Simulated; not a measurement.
Saddle point of C$_{2}$H$_{5}$ClO, closed shell (C₂H₅ClO (OCCCl) → C₂H₃Cl (C=CCl) + H₂O; bonds formed: O1–H8; bonds broken: O1–C2, C5–H8), PBE0-D4/def2-TZVP structure:

O1  (-0.172, -1.399, -0.534)
C2  (-0.010, 0.360, -0.626)
H3  (-1.022, 0.653, -0.889)
H4  (0.702, 0.395, -1.443)
C5  (0.480, 0.530, 0.694)
Cl6  (-0.652, 1.149, 1.894)
H7  (1.484, 0.903, 0.844)
H8  (0.284, -0.938, 0.458)
H9  (-1.096, -1.654, -0.398)
(Å)

Energies are electronic, without zero-point energy. Barriers and step energies count from the start structure reached by relaxing down the imaginary mode; all methods use the PBE0-D4 structures, on which another method's saddle can fall below an end. Computed with an electronic-structure code (basis: def2-TZVPP, with def2-QZVPP for the basis limit); correlated methods freeze the cores. B3LYP uses VWN-RPA correlation. Extrapolation: Hartree–Fock as exp(−7.88 √X), correlation as X^−2.97.

```
      method  barrier (kcal/mol)  step energy (kcal/mol)
       SPW92               61.86                   19.73
      PBE-D4                   ?                   12.96
     BLYP-D4               64.12                    8.83
   r2SCAN-D4               68.72                   13.96
      B97M-V               72.35                   13.15
     PBE0-D4               71.47                   15.81
    B3LYP-D4               70.49                   11.56
  r2SCAN0-D4               74.17                   16.00
    BHLYP-D4                   ?                   14.65
CAM-B3LYP-D4                   ?                   14.25
     wB97X-V               74.80                   16.53
     wB97M-V               72.19                   13.89
      B2PLYP               71.67                   11.79
    PBE-QIDH               75.47                   16.66
  RPA on PBE               72.51                   12.93
          HF               90.93                   13.63
         MP2               72.59                   12.65
        CCSD               77.92                   13.06
     CCSD(T)               74.07                   12.37
```

Fill in the withheld barriers. (An estimate is asked for; the value comes from the calculation.)

The calculation gives: CAM-B3LYP-D4 73.27; PBE-D4 63.64; BHLYP-D4 79.16 kcal/mol. Each is the energy of the saddle less that of the start structure, by the same method.

For comparison, the barrier by CCSD(T) at an estimated basis limit (MP2 extrapolated from triple and quadruple zeta, plus CCSD(T) − MP2 in triple zeta) is 73.65 kcal/mol.

No T1 diagnostic of these runs exceeds 0.017.

For scale, one of the runs: CCSD(T)/def2-TZVPP, 205 basis functions, launched by `dft run in.yaml --threads 4 --pin off --events-out ev --progress --plain --max-ram 9574MiB`. Time: 16 s of wall clock on 4 CPU threads of an Intel Xeon 6975P-C; the host was shared. Peak host memory: 2.9 GiB.
